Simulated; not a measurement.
A calculation on chalcopyrite CdSnP2 returned lattice constant a 5.887 Å, lattice parameter c 11.565 Å, band gap 0.35 eV.

Problem. Which level of theory produced these numbers?
A. rVV10
B. r²SCAN-D4
C. HSE06
D. PBEsol

Solution. D, PBEsol

The others give: rVV10 6.000 Å, 11.768 Å, 0.05 eV; r²SCAN-D4 5.911 Å, 11.557 Å, 0.84 eV; HSE06 5.934 Å, 11.587 Å, 1.16 eV.

Unless a cell is named, each level is at its own relaxed cell (HSE06 25.50, PBEsol 25.05, r²SCAN-D4 25.24, rVV10 26.48 Å³/atom).

Spin–orbit coupling is included only where a level's name says +SOC; with heavier elements it mostly lowers gaps and can invert bands. Density-functional gaps are differences of (generalised) Kohn–Sham levels.

Caveats: the relaxation could not lower the start's symmetry, so the cell can be a saddle point above a distorted one (rVV10, r²SCAN-D4, HSE06, PBEsol). The program's density-functional and Hartree–Fock values are scalar-relativistic unless marked +SOC, with PAW data made under PBE.
